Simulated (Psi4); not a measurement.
**C2H7P (dimethylphosphine): MP2/6-311+G(d,p) (density fitting for correlation, ints tolerance 1e-06, sweep point 3)**

Aim: the vertical singlet–triplet gap of C2H7P (dimethylphosphine) at MP2/6-311+G** (density fitting for correlation, ints tolerance 1e-06, sweep point 3), from 2 runs. 

The results are computed with Psi4 1.11.

4 further runs of the same task are left out: 4 set aside as unsound or not needed.

### 1 The system as given

The species is C2H7P (10 atoms), meant as a singlet with charge 0. As SMILES, `CPC`. Geometry: relaxed at PBE0-D4/def2-TZVP.

Bond lengths: C1–P2 1.844 Å, P2–C3 1.844 Å, C1–H4 1.092 Å, C1–H5 1.092 Å, C1–H6 1.092 Å, P2–H7 1.422 Å, C3–H8 1.092 Å, C3–H9 1.092 Å, C3–H10 1.092 Å. Some angles: C1–P2–C3 100.2°, C1–P2–H7 97.1°, C3–P2–H7 97.1°, P2–C1–H4 113.1°, P2–C1–H5 109.3°, P2–C1–H6 108.8°, P2–C3–H8 108.8°, P2–C3–H9 109.3°, P2–C3–H10 113.1°, H4–C1–H5 109.1°.

### 2 The energy at MP2/6-311+G(d,p) (density fitting for correlation, ints tolerance 1e-06, sweep point 3)

c2h7p.in reads:

```
memory 1600 MB

molecule molecule1 {
  0 1
  C     -0.939890     0.562750    -0.912230
  P      0.641740     0.851990    -0.010090
  C      0.649850    -0.610720     1.112180
  H     -1.045210    -0.461770    -1.274720
  H     -1.003490     1.248870    -1.759000
  H     -1.773550     0.787080    -0.243020
  H      1.509100     0.316840    -1.001430
  H     -0.090800    -0.454900     1.899770
  H      1.627440    -0.693200     1.591080
  H      0.424820    -1.546950     0.597430
  symmetry c1
}

set globals {
  basis 6-311+G**
  puream true
  scf_type direct
  num_frozen_docc 7
  ints_tolerance 1e-06
  maxiter 60
}

result = energy("mp2")
```

The run is started by

```console
$ psi4 -i c2h7p.in -o c2h7p.out -n 1
```

c2h7p.out:

```text
[...]
  Running in c1 symmetry.
[...]
  Nuclear repulsion =  113.554273228742375
[...]
  Multiplicity = 1
[...]
  Nalpha       = 17
  Nbeta        = 17
[...]
    Number of basis functions: 116
[...]
   @DF-RHF iter   1:  -420.44535698149053   -4.67759e-01   4.06779e-03 ADIIS/DIIS
[...]
   @RHF iter  15:  -420.57338224838156   -4.09273e-12   3.30590e-09 DIIS
[...]
    Orbital Energies [Eh]
    ---------------------
    Doubly Occupied:
       1A    -79.931789     2A    -11.224000     3A    -11.223991
       4A     -7.474483     5A     -5.368836     6A     -5.368756
       7A     -5.367425     8A     -1.004680     9A     -0.937923
      10A     -0.751822    11A     -0.593816    12A     -0.585586
      13A     -0.557520    14A     -0.553645    15A     -0.473158
      16A     -0.464057    17A     -0.343264
[...]
  @RHF Final Energy:  -420.57338224838156
   => Energetics <=
    Nuclear Repulsion Energy =            113.5542732287423746
    One-Electron Energy =                -803.8058084855847483
    Two-Electron Energy =                 269.6781530084607539
    Total Energy =                       -420.5733822483815629
[...]
 Multipole Moments:
 ------------------------------------------------------------------------------------
     Multipole            Electronic (a.u.)      Nuclear  (a.u.)        Total (a.u.)
 ------------------------------------------------------------------------------------
 L = 1.  Multiply by 2.5417464519 to convert [e a0] to [Debye]
 Dipole X            :          2.1457818           -2.3793677           -0.2335860
 Dipole Y            :          3.3424341           -3.8119923           -0.4695581
 Dipole Z            :          0.2524042           -0.3411502           -0.0887459
 Magnitude           :                                                    0.5319051
[...]
```

Run time: 11 s. Hardware: 1 thread of Intel Xeon at 2.70GHz, shared host; peak memory 0.26 GiB.

### 3 The triplet

c2h7p.dat reads:

```
memory 1600 MB

molecule m {
  0 3
  C     -0.939890     0.562750    -0.912230
  P      0.641740     0.851990    -0.010090
  C      0.649850    -0.610720     1.112180
  H     -1.045210    -0.461770    -1.274720
  H     -1.003490     1.248870    -1.759000
  H     -1.773550     0.787080    -0.243020
  H      1.509100     0.316840    -1.001430
  H     -0.090800    -0.454900     1.899770
  H      1.627440    -0.693200     1.591080
  H      0.424820    -1.546950     0.597430
  symmetry c1
}

set {
  reference       uhf
  puream          true
  scf_type        direct
  num_frozen_docc 7
  ints_tolerance  1e-06
  maxiter         100
}

e = energy('mp2/6-311+G**')
print_variables()
```

The run is started by

```console
$ psi4 -i c2h7p.dat -o c2h7p.out -n 1
```

c2h7p.out:

```text
[...]
  Running in c1 symmetry.
[...]
  Nuclear repulsion =  113.554273228742375
[...]
  Multiplicity = 3
[...]
  Nalpha       = 18
  Nbeta        = 16
[...]
    Number of basis functions: 116
[...]
   @DF-UHF iter   1:  -420.22030949659103   -2.42711e-01   4.33119e-03 ADIIS/DIIS
[...]
   @UHF iter  27:  -420.38326217826489   -1.53477e-11   6.33035e-09 DIIS
[...]
   @S^2 Observed:                2.009013763E+00
[...]
    Orbital Energies [Eh]
    ---------------------
    Alpha Occupied:
       1A    -80.029349     2A    -11.240488     3A    -11.240473
       4A     -7.565107     5A     -5.468989     6A     -5.459323
       7A     -5.457655     8A     -1.048579     9A     -0.966479
      10A     -0.815610    11A     -0.627682    12A     -0.608269
      13A     -0.588153    14A     -0.573693    15A     -0.512513
      16A     -0.505604    17A     -0.472674    18A     -0.124923
    Alpha Virtual:
      19A      0.044240    20A      0.069459    21A      0.075107
      22A      0.098531    23A      0.099040    24A      0.110134
      25A      0.116688    26A      0.119278    27A      0.126115
[...]
  @UHF Final Energy:  -420.38326217826489
   => Energetics <=
    Nuclear Repulsion Energy =            113.5542732287423746
    One-Electron Energy =                -802.1856568875562061
    Two-Electron Energy =                 268.2481214805488889
    Total Energy =                       -420.3832621782648857
  UHF NO Occupations:
  HONO-2 :   16  A 1.9981774
  HONO-1 :   17  A 1.0000000
[...]
 Multipole Moments:
 ------------------------------------------------------------------------------------
     Multipole            Electronic (a.u.)      Nuclear  (a.u.)        Total (a.u.)
 ------------------------------------------------------------------------------------
 L = 1.  Multiply by 2.5417464519 to convert [e a0] to [Debye]
 Dipole X            :          1.8509621           -2.3793677           -0.5284056
 Dipole Y            :          3.1774398           -3.8119923           -0.6345524
 Dipole Z            :          0.3881311           -0.3411502            0.0469810
 Magnitude           :                                                    0.8270892
[...]
```

It took 16 s on 1 thread of Intel Xeon at 2.70GHz, shared host; peak memory 0.26 GiB.

### 4 Outcome

At MP2/6-311+G** (density fitting for correlation, ints tolerance 1e-06, sweep point 3), 7 core orbitals frozen:

| quantity | value |
| --- | --- |
| singlet: total energy | -421.01235 Eh |
| singlet: HOMO energy (Hartree–Fock orbitals) | -9.34 eV |
| singlet: LUMO energy (Hartree–Fock orbitals) | 1.61 eV |
| singlet: HOMO–LUMO gap (Hartree–Fock orbitals) | 10.95 eV |
| singlet: correlation energy (7 core orbitals frozen) | -439.0 mEh |
| triplet: total energy | -420.81042 Eh |
| triplet: HOMO energy (Hartree–Fock orbitals) (highest over α and β) | -3.40 eV |
| triplet: LUMO energy (Hartree–Fock orbitals) (lowest over α and β) | -0.57 eV |
| triplet: correlation energy (7 core orbitals frozen) | -427.2 mEh |
| triplet: ⟨S²⟩ of the reference determinant | 2.009 |
| vertical energy of the triplet above the singlet | 5.495 eV |

At this shape the triplet lies 5.49 eV (530 kJ/mol) above the singlet.
